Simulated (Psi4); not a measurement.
**C2H3Cl2F (1,1-dichloro-1-fluoroethane) at B3LYP/6-31G(d) (spherical functions)**

Aim: the energy change on altering one bond length of C2H3Cl2F (1,1-dichloro-1-fluoroethane) at B3LYP/6-31G* (spherical functions), from 2 runs. 

The results are computed with Psi4 1.11.

1 further run of the same task is left out (set aside as unsound or not needed).

## (1) The structure to begin with

C2H3Cl2F has 8 atoms, charge 0, and is taken as a singlet. SMILES: `CC(F)(Cl)Cl`. The coordinates come from a PBE0-D4/def2-TZVP relaxation.

Bond lengths: C1–C2 1.502 Å, C2–F3 1.348 Å, C2–Cl4 1.776 Å, C2–Cl5 1.776 Å, C1–H6 1.091 Å, C1–H7 1.091 Å, C1–H8 1.088 Å. Some angles: C1–C2–F3 110.1°, C1–C2–Cl4 111.1°, C1–C2–Cl5 111.1°, F3–C2–Cl4 107.6°, F3–C2–Cl5 107.6°, Cl4–C2–Cl5 109.3°, C2–C1–H6 108.9°, C2–C1–H7 108.9°, C2–C1–H8 110.1°, H6–C1–H7 109.8°.

## (2) A single-point energy at B3LYP/6-31G(d) (spherical functions)

calc.py

```python
import psi4

psi4.set_memory(1600000000)
psi4.set_num_threads(1)
psi4.core.set_output_file('c2h3cl2f.out', False)

geom = psi4.geometry("""
C     -0.133500    -0.505900     0.646300
C      0.199400     0.391300    -0.511300
F      1.523600     0.643200    -0.537400
Cl    -0.232400    -0.372700    -2.055900
Cl    -0.641100     1.950200    -0.373000
H      0.163400    -0.011800     1.572000
H      0.414900    -1.442000     0.535900
H     -1.202100    -0.709300     0.667600
symmetry c1
no_reorient
no_com
""")

psi4.set_options({
    'basis': '6-31G*',
    'puream': True,
    'e_convergence': 1e-09,
    'd_convergence': 1e-08,
    'scf_type': 'pk',
    'dft_radial_points': 99,
    'dft_spherical_points': 590,
})

E, wfn = psi4.energy('b3lyp', return_wfn=True)
psi4.oeprop(wfn, 'DIPOLE', 'MULLIKEN_CHARGES', 'MAYER_INDICES', title='B3LYP')
print('E =', round(E, 9))
```

On the command line:

```console
$ python calc.py
```

c2h3cl2f.out:

```text
[...]
  Running in c1 symmetry.
[...]
  Nuclear repulsion =  300.005224811808034
[...]
  Multiplicity = 1
[...]
  Nalpha       = 29
  Nbeta        = 29
[...]
    Number of basis functions: 84
[...]
   @RKS iter   1: -1098.08589905669305   -4.89913e-02   6.67798e-03 DIIS/ADIIS
[...]
   @RKS iter  11: -1098.23674385616755    6.82121e-13   4.93119e-09 DIIS
[...]
    Orbital Energies [Eh]
    ---------------------
    Doubly Occupied:
       1A   -101.538295     2A   -101.538276     3A    -24.723991
       4A    -10.388225     5A    -10.207935     6A     -9.472475
       7A     -9.472424     8A     -7.235706     9A     -7.235688
      10A     -7.225471    11A     -7.225461    12A     -7.225326
      13A     -7.225319    14A     -1.253185    15A     -0.914173
      16A     -0.839885    17A     -0.768623    18A     -0.633078
      19A     -0.536007    20A     -0.525760    21A     -0.512874
      22A     -0.439078    23A     -0.432635    24A     -0.397238
      25A     -0.388761    26A     -0.346856    27A     -0.329950
      28A     -0.324812    29A     -0.311210
[...]
  @RKS Final Energy: -1098.23674385616755
   => Energetics <=
    Nuclear Repulsion Energy =            300.0052248118080342
    One-Electron Energy =               -2111.7529379608222371
    Two-Electron Energy =                 777.2143662399091681
    DFT Exchange-Correlation Energy =     -63.7033969470627284
    Empirical Dispersion Energy =           0.0000000000000000
    VV10 Nonlocal Energy =                  0.0000000000000000
    Total Energy =                      -1098.2367438561675499
[...]
 Multipole Moments:
 ------------------------------------------------------------------------------------
     Multipole            Electronic (a.u.)      Nuclear  (a.u.)        Total (a.u.)
 ------------------------------------------------------------------------------------
 L = 1.  Multiply by 2.5417464519 to convert [e a0] to [Debye]
 Dipole X            :          2.4376955           -2.5804210           -0.1427256
 Dipole Y            :        -56.7076796           56.2299347           -0.4777449
 Dipole Z            :         81.0183909          -80.3934847            0.6249062
 Magnitude           :                                                    0.7994489
[...]
  Mulliken Charges: (a.u.)
   Center  Symbol    Alpha    Beta     Spin     Total
       1     C     3.22892  3.22892  0.00000 -0.45784
       2     C     2.91941  2.91941  0.00000  0.16118
       3     F     4.63450  4.63450  0.00000 -0.26901
       4    CL     8.50153  8.50153  0.00000 -0.00306
       5    CL     8.50151  8.50151  0.00000 -0.00303
       6     H     0.40444  0.40444  0.00000  0.19111
       7     H     0.40444  0.40444  0.00000  0.19111
       8     H     0.40523  0.40523  0.00000  0.18954
   Total alpha = 29.00000, Total beta = 29.00000, Total charge = -0.00000
[...]
```

On the terminal:

```text
E = -1098.236743856
```

Run time: 19 s. Hardware: 1 thread of Intel Xeon at 2.70GHz, shared host; peak memory 0.77 GiB.

## (3) The distorted shape at the same level

job.in

```
memory 1600 mb

molecule m {
  C      1.65372957    -4.49114201     0.90770538
  C      2.28281939    -2.79567973    -1.27984158
  F      4.78519473    -2.31965772    -1.32916344
  Cl     1.46683565    -4.23943049    -4.19871256
  Cl    -1.21150342     3.68534389    -0.70486784
  H      2.21478925    -3.55742833     2.65702485
  H      2.69005537    -6.26011463     0.69907961
  H     -0.36563177    -4.87551230     0.94795654
  units au
  symmetry c1
  no_reorient
  no_com
}

set {
  basis                6-31G*
  reference            rks
  puream               true
  e_convergence        1e-09
  d_convergence        1e-08
  scf_type             pk
  dft_radial_points    99
  dft_spherical_points 590
}

E, wfn = energy("b3lyp", return_wfn=True)
oeprop(wfn, "WIBERG_LOWDIN_INDICES", "MULLIKEN_CHARGES", "QUADRUPOLE", title="B3LYP")
print_variables()
```

On the command line:

```console
$ psi4 -n 1 job.in job.out
```

job.out:

```text
[...]
  Running in c1 symmetry.
[...]
  Nuclear repulsion =  236.998639857873911
[...]
  Multiplicity = 1
[...]
  Nalpha       = 29
  Nbeta        = 29
[...]
    Number of basis functions: 84
[...]
   @RKS iter   1: -1097.79037715909772   -2.22390e-01   7.62798e-03 DIIS/ADIIS
[...]
   @RKS iter  19: -1098.09641795705784    6.82121e-13   9.64923e-10 DIIS
[...]
  @RKS Final Energy: -1098.09641795705784
   => Energetics <=
    Nuclear Repulsion Energy =            236.9986398578739113
    One-Electron Energy =               -1985.1281513123415152
    Two-Electron Energy =                 713.5724555548188164
    DFT Exchange-Correlation Energy =     -63.5393620574090008
    Empirical Dispersion Energy =           0.0000000000000000
    VV10 Nonlocal Energy =                  0.0000000000000000
    Total Energy =                      -1098.0964179570578381
[...]
 Multipole Moments:
 ------------------------------------------------------------------------------------
     Multipole            Electronic (a.u.)      Nuclear  (a.u.)        Total (a.u.)
 ------------------------------------------------------------------------------------
 L = 1.  Multiply by 2.5417464519 to convert [e a0] to [Debye]
 Dipole X            :        -74.5383943           75.5659071            1.0275128
 Dipole Y            :         85.8146173          -88.7103774           -2.8957601
 Dipole Z            :         93.5210587          -93.2520940            0.2689648
 Magnitude           :                                                    3.0844045
 L = 2.  Multiply by 1.3450342976 to convert [e a0^2] to [Debye ang]
 Quadrupole XX       :       -358.8033989          327.5635936          -31.2398053
 Quadrupole XY       :        385.8066478         -387.3085159           -1.5018681
[...]
  Mulliken Charges: (a.u.)
   Center  Symbol    Alpha    Beta     Spin     Total
       1     C     3.25451  3.25451  0.00000 -0.50902
       2     C     2.83692  2.83692  0.00000  0.32615
       3     F     4.60206  4.60206  0.00000 -0.20411
       4    CL     8.44861  8.44861  0.00000  0.10279
       5    CL     8.69142  8.69142  0.00000 -0.38285
       6     H     0.38822  0.38822  0.00000  0.22357
       7     H     0.38828  0.38828  0.00000  0.22345
       8     H     0.38998  0.38998  0.00000  0.22003
   Total alpha = 29.00000, Total beta = 29.00000, Total charge =  0.00000
[...]
```

Wall time 21 s (1 thread of Intel Xeon at 2.70GHz, shared host); peak memory 1.1 GiB.

## (4) Results

At B3LYP/6-31G* (spherical functions):

```
                                                          quantity           value
                                         first shape: total energy  -1098.23674 Eh
                                        first shape: dipole moment          2.03 D
                                          first shape: HOMO energy        -8.47 eV
                                          first shape: LUMO energy        -0.31 eV
                                        first shape: HOMO–LUMO gap         8.16 eV
                                     distorted shape: total energy  -1098.09642 Eh
                                    distorted shape: dipole moment          7.84 D
                                      distorted shape: HOMO energy        -6.92 eV
                                      distorted shape: LUMO energy        -5.85 eV
                                    distorted shape: HOMO–LUMO gap         1.06 eV
energy change with the C2–Cl5 bond stretched from 1.776 to 3.908 Å        3.818 eV
```

What this shows: One bond (distorted shape) is far stretched, which a spin-restricted single reference describes badly; a broken-symmetry solution may lie lower. With the C2–Cl5 bond stretched from 1.776 to 3.908 Å the energy rises by 3.82 eV (88 kcal/mol). The first shape isn't relaxed at this level, so the change isn't measured from a minimum. A restricted reference can't describe the breaking bond well at this length. Mulliken charges (first shape) run from -0.46 on C1 to +0.19 on H6.
